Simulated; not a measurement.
Pulling on the F1–H2 bond in HF (multiplicity 1 held). Energies count from the point at 0.925 Å.


Signs of static correlation in cc-pVTZ, with CASSCF(8,5), from runs.

```csv
R (Å),T1 of restricted CCSD,⟨S²⟩ of UHF,largest double amplitude of restricted CCSD,weight of the CASSCF reference in MRCISD,CASSCF natural occupations
0.740,0.005,0.000,0.036,0.963,2.00 2.00 2.00 1.99 0.01
0.832,0.006,0.000,0.033,0.962,2.00 2.00 2.00 1.99 0.01
0.925,0.007,0.000,0.041,0.961,2.00 2.00 2.00 1.98 0.02
1.017,0.008,0.000,0.046,0.960,2.00 2.00 2.00 1.97 0.03
1.109,0.009,0.000,0.050,0.960,2.00 2.00 2.00 1.96 0.04
1.248,0.012,0.000,0.086,0.959,2.00 2.00 2.00 1.93 0.07
1.387,0.016,0.299,0.131,0.959,2.00 2.00 2.00 1.88 0.12
1.618,(withheld),0.723,0.218,0.961,2.00 2.00 2.00 1.77 0.23
1.849,0.042,0.884,0.321,0.963,2.00 2.00 2.00 1.62 0.38
2.126,0.065,0.958,0.464,0.965,2.00 2.00 2.00 1.43 0.57
2.496,0.093,0.991,0.652,0.966,2.00 2.00 2.00 1.24 0.76
2.958,0.116,1.001,(withheld),0.966,2.00 2.00 2.00 1.11 0.89
3.698,0.128,1.003,0.945,0.966,2.00 2.00 2.00 1.03 0.97
```

Problem. Complete the blanks.

Solution. 
- 1.618, T1 of restricted CCSD: 0.027
- 2.958, largest double amplitude of restricted CCSD: 0.824

Doubts at one or more of the structures used: a restricted determinant that unrestricted orbitals would lower (R-CCSD(T)/cc-pVTZ); other coupled-cluster roots lie near (R-CCSD(T)/cc-pVTZ); T1 above 0.05 (R-CCSD(T)/cc-pVTZ, U-CCSD(T)/cc-pVTZ); a spin-contaminated determinant (U-CCSD(T)/cc-pVTZ).
